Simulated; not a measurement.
Saddle point of C2H7NO, closed shell (C₂H₅N (CC=N) + H₂O → C₂H₅N (C=CN) + H₂O; bonds formed: H1–O7, N5–H6; bonds broken: H1–C2, H6–O7), PBE0-D4/def2-TZVP structure:

| atom | x (Å) | y (Å) | z (Å) |
| --- | --- | --- | --- |
| H1 | -0.2017 | 0.3049 | 0.8957 |
| C2 | 0.1393 | 1.1987 | -0.3190 |
| C3 | 0.6075 | -0.0175 | -0.8022 |
| H4 | 1.6878 | -0.1851 | -0.7406 |
| N5 | -0.1170 | -1.1156 | -1.0115 |
| H6 | -0.3692 | -1.1840 | 0.3971 |
| O7 | -0.6200 | -0.6846 | 1.4004 |
| H8 | 0.8360 | 2.0146 | -0.1630 |
| H9 | -0.8940 | 1.4828 | -0.5148 |
| H10 | -1.0833 | -0.8379 | -1.2038 |
| H11 | 0.0146 | -0.9762 | 2.0617 |

Energies are electronic, without zero-point energy. Barriers and step energies count from the start structure reached by relaxing down the imaginary mode; all methods use the PBE0-D4 structures, on which another method's saddle can fall below an end. Basis: def2-TZVPP, with def2-QZVPP for the basis limit; cores frozen in the correlated methods. B3LYP uses VWN-RPA correlation. Extrapolation: Hartree–Fock as exp(−7.88 √X), correlation as X^−2.97.

| method | barrier (kJ/mol) | step energy (kJ/mol) |
| --- | --- | --- |
| SPW92 | 149.6 | 1.6 |
| PBE-D4 | 195.7 | 12.1 |
| BLYP-D4 | 217.5 | 15.0 |
| r2SCAN-D4 | 207.6 | 10.4 |
| B97M-V | 237.2 | 15.3 |
| PBE0-D4 | ? | 12.6 |
| B3LYP-D4 | 234.1 | 14.6 |
| r2SCAN0-D4 | 224.9 | 11.0 |
| BHLYP-D4 | 262.5 | 15.8 |
| CAM-B3LYP-D4 | 238.6 | 15.3 |
| wB97X-V | 242.6 | 19.0 |
| wB97M-V | 237.9 | 15.1 |
| B2PLYP | ? | 18.3 |
| PBE-QIDH | 234.9 | 16.1 |
| RPA on PBE | 246.4 | 26.2 |
| HF | ? | 25.0 |
| MP2 | 234.5 | 18.3 |
| CCSD | 266.3 | 23.0 |
| CCSD(T) | 249.7 | 22.3 |

Task: Fill in the withheld barriers. (An estimate is asked for; the value comes from the calculation.)

Result: The calculation gives: PBE0-D4 218.6; HF 329.3; B2PLYP 241.7 kJ/mol. Each is the energy of the saddle less that of the start structure, by the same method.

For comparison, the barrier by CCSD(T) at an estimated basis limit (MP2 extrapolated from triple and quadruple zeta, plus CCSD(T) − MP2 in triple zeta) is 251.0 kJ/mol.

The T1 diagnostic stays at or below 0.015.

For scale, one of the runs: CCSD(T)/def2-TZVPP, 222 basis functions (an equivalent command: `dft run in.yaml --threads 4`). The run took 90 s on 4 CPU threads (shared host), with 3.8 GiB of host memory at its peak.
